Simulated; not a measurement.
One start relaxed at several levels (unnamed code in def2-TZVP; the program runs unrestricted): [fluorine]+, multiplicity 4.

```xyz
2

F      0.7159    -0.0385     0.0122
F     -0.7159     0.0385    -0.0122
```
Charge +1, spin multiplicity 4.

Bonds are judged by distance (1.2 times the sum of covalent radii, 1.32 for bridging hydrogen, 1.5 where pieces are held stiffly; atoms across a flat four-ring of two O, N, S or halogen bridges, and doubly bridged s-block atoms, are not joined).

The multiplicity alone is fixed; the levels may sit in different spatial states.

```json
[
 {"level": "PBE", "first stationary point": "minimum", "lowering from it (kcal/mol)": "0.0", "final structure": "same bonds", "point group": "D∞h", "lowest mode (cm⁻¹)": "641", "rough cost (core-s, shared machine)": "7"},
 {"level": "r2SCAN", "first stationary point": "minimum", "lowering from it (kcal/mol)": "0.0", "final structure": "unit of F + F held by a long F···F bond of 1.83 Å (total charge +1)", "point group": "D∞h", "lowest mode (cm⁻¹)": "393", "rough cost (core-s, shared machine)": "30"},
 {"level": "B3LYP (VWN5)", "first stationary point": "minimum", "lowering from it (kcal/mol)": "0.0", "final structure": "complex of F + F (closest contact F···F 1.9 Å, total charge +1)", "point group": "D∞h", "lowest mode (cm⁻¹)": "397", "rough cost (core-s, shared machine)": "20"},
 {"level": "PBE0", "first stationary point": "minimum", "lowering from it (kcal/mol)": "0.0", "final structure": "unit of F + F held by a long F···F bond of 1.85 Å (total charge +1)", "point group": "D∞h", "lowest mode (cm⁻¹)": "422", "rough cost (core-s, shared machine)": "20"}
]
```

At the end point <S²> = 3.76.
PBE: At this level the state lies 31.0 kcal/mol above the end found at multiplicity 2.
r2SCAN: At this level the state lies 25.2 kcal/mol above the end found at multiplicity 2.
r2SCAN, B3LYP (VWN5), PBE0: Which piece holds the charge and spin is not read from the run.
B3LYP (VWN5): At this level the state lies 25.4 kcal/mol above the end found at multiplicity 2.
PBE0: At this level the state lies 25.9 kcal/mol above the end found at multiplicity 2.
